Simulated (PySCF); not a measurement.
**Unknowns**

[PySCF: J couplings at B3LYP/pcJ-1; NMR shieldings at PBE0/pcSseg-1/GIAO; structure optimised with PBE0-D3(BJ)/def2-SVP; isolated molecule; a single conformation; equivalent nuclei averaged; non-relativistic]

δ = σ(ref) − σ, references computed at the same level: 1H (σref 31.27) and 13C (σref 184.41) vs TMS. Multiplet labels drop J under 1 Hz and among equivalent protons, and merge close values. Unscaled 3J(H,H) run several per cent high. Where no couplings were computed, multiplicities follow the n + 1 count of equivalent neighbours, and m marks all less simple cases (inequivalent or close neighbours, rings, F or P nearby). One-bond C–F couplings are unscaled and too large by tens of Hz. Shifts are as computed. Against solution values, carbons near 30 ppm lie about +2 ppm off and those near 130 ppm about +5 ppm; carbons on Br a further +13 ppm. Of 1313 compounds with measured shifts, 239 miss one by over three times the rms of a fit or turn the order of signals round; such compounds aren't used in these exercises. For the larger molecules the spin–dipole term is left out of H,H and C,H couplings. Spin–orbit coupling, which shields carbons bonded to Br, is absent.

Q: C$_{2}$H$_{4}$O$_{2}$. 1H NMR (600 MHz, computed): δ 7.79 (q, J = 1.1 Hz, 1H), 3.68 (d, J = 1.1 Hz, 3H). 13C{1H} NMR (computed): δ 164.8 (CH), 51.2 (CH3). Identify the compound.

A: `COC=O`. Rings plus π bonds: 1 (no ring in the answer). 2 carbon signals for 2 carbons: no two carbons are equivalent. Carbon types of the structure: 1 × CH, 1 × CH3, which accounts for all hydrogens. δC 164.8: ester carbonyl carbon; it is a carbonyl in resonance with an O or N lone pair, the region of acids, esters and amides. δC 51.2: methyl carbon bonded to O; the inductive effect lowers its shielding. δH 7.79: hydrogen on an ester carbonyl carbon. δH 3.68: hydrogen on a methyl carbon bonded to O; its carbon carries O, which withdraws density.

Q: C$_{7}$H$_{12}$N$_{2}$Si. 1H NMR (400 MHz, computed): δ 8.76 (d, 2H), 7.23 (d, 2H), 4.80 (s, 3H), 3.81 (s, 2H), 2.34 (s, 3H). 13C{1H} NMR (computed): δ 156.1 (CH), 153.7 (C), 126.7 (CH), 57.2 (CH2), 36.1 (CH3). What is it?

A: SMILES c1cc(CN(C)[SiH3])ccn1. The formula gives 4 degrees of unsaturation (1 ring in the answer). 5 carbon signals for 7 carbons: some carbons are equivalent by symmetry or fast rotation. Carbon types of the structure: 1 × C, 4 × CH, 1 × CH2, 1 × CH3, leaving 3 H on heteroatoms. δC 156.1: aromatic CH next to a ring nitrogen; the adjacent pyridine-type nitrogen withdraws density from it. δC 153.7: substituted aromatic carbon. δC 126.7: aromatic CH; the aromatic region. δH 8.76: hydrogen on an aromatic CH next to a ring nitrogen; ring current plus the neighbouring ring nitrogen.

The shifts were computed for this structure.

Q: C$_{5}$H$_{6}$BrFO. 1H NMR (500 MHz, computed): δ 2.10 (dq, J = 5.7, 1.1 Hz, 3H), 2.08 (dq, J = 4.4, 1.1 Hz, 3H). 13C{1H} NMR (computed): δ 177.2 (C, d, J = 49.0 Hz), 150.5 (C, d, J = 315.8 Hz), 145.8 (C, d, J = 16.7 Hz), 22.7 (CH3, d, J = 7.1 Hz), 22.2 (CH3, d, J = 2.6 Hz). What is it?

A: SMILES CC(C)=C(F)C(=O)Br. The formula gives 2 degrees of unsaturation (no ring in the answer). 5 carbon signals for 5 carbons: no two carbons are equivalent. Carbon types of the structure: 3 × C, 2 × CH3, which accounts for all hydrogens. δC 177.2: carbonyl carbon. δC 150.5: α carbon of a C=C–C=O unit; as expected for a trigonal carbon in a double bond. δC 145.8: β carbon of a C=C–C=O unit; conjugation with the carbonyl draws π density from the β position. δH 2.10, 2.08: hydrogen on an allylic methyl carbon; allylic position.

The data come from this structure; uniqueness wasn't tested.

Time and hardware: 5 timed runs behind this (inputs of 8 to 22 atoms) took 7 to 97 s of wall time each (median 30 s), on one thread of Arm Neoverse V1 (where recorded). For example: B3LYP/pcJ-1 indirect spin-spin coupling (8 atoms), 20 s; PBE0/pcSseg-1 NMR shielding (3 runs, 8 to 22 atoms), 7 to 51 s each. The times give a sense of scale, and aren't a controlled comparison. Some hosts were shared with other jobs.
